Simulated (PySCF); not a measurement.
Gas-phase reaction: AlCH3 + CH3CO (acetyl) + 2 C4H8 (1-butene) = Al(CH3)2OH + 3 C3H5 (allyl)

Method: PySCF energies plus ideal-gas RRHO corrections (1 bar). S°(298 K) at PBE0/def2-TZVP differs from the NASA 1993 table for C4H8 (1-butene) (-15 J/mol/K), C3H5 (allyl) (-17 J/mol/K); whether the harmonic model or the table's entry is off was not settled. † marks an energy on the PBE0/def2-TZVP geometry and frequencies. MP2 and CCSD(T) freeze the core. Open shells (unrestricted): CH3CO (acetyl) (multiplicity 2), C3H5 (allyl) (multiplicity 2); the rest are closed-shell singlets. Methyl groups turn as free rotors in Al(CH3)2OH. AlCH3, Al(CH3)2OH: computed as isolated molecules; such fragments, hydroxides, amides, oligomers or adducts are transient or little studied in the gas. MP2 isn't extrapolated to the basis-set limit; its ΔH°(298 K) is 73.2 kJ in def2-SVP and 38.0 kJ in def2-TZVPP. CCSD(T) isn't extrapolated to the basis-set limit. The harmonic model lacks anharmonicity and excited electronic states, which grow with temperature; levels with a mode under 35 cm⁻¹ are left out. Internal rotation in CH3CO (acetyl), C4H8 (1-butene) is treated as a harmonic vibration of one conformer, which makes the entropy rough. Warning, spin contamination: C3H5 (allyl) (CCSD(T)/def2-SVP†, HF/def2-TZVP†, MP2/def2-SVP†).

```csv
level,"ΔE electronic, kJ","ΔH°(298 K), kJ","ΔS°(298 K), J/K","ΔG°(600 K), kJ"
CCSD(T)/def2-SVP†,42,15,24,-3
HF/def2-TZVP†,-166,-193,24,-210
M06-2X/def2-TZVP†,0,-28,24,-45
MP2/def2-SVP†,101,73,24,56
PBE0/def2-QZVP†,-33,-60,24,-78
PBE0/def2-SVP†,0,-27,24,-45
r2SCAN/def2-TZVP†,-84,-111,24,-128
LDA/def2-TZVP†,34,6,24,-11
ωB97M-V/def2-TZVP†,-1,-28,24,-46
ωB97X-V/def2-TZVP†,-4,-31,24,-48
```
ΔH° is lowest at HF/def2-TZVP† and highest at MP2/def2-SVP†. No reference value is set beside these.
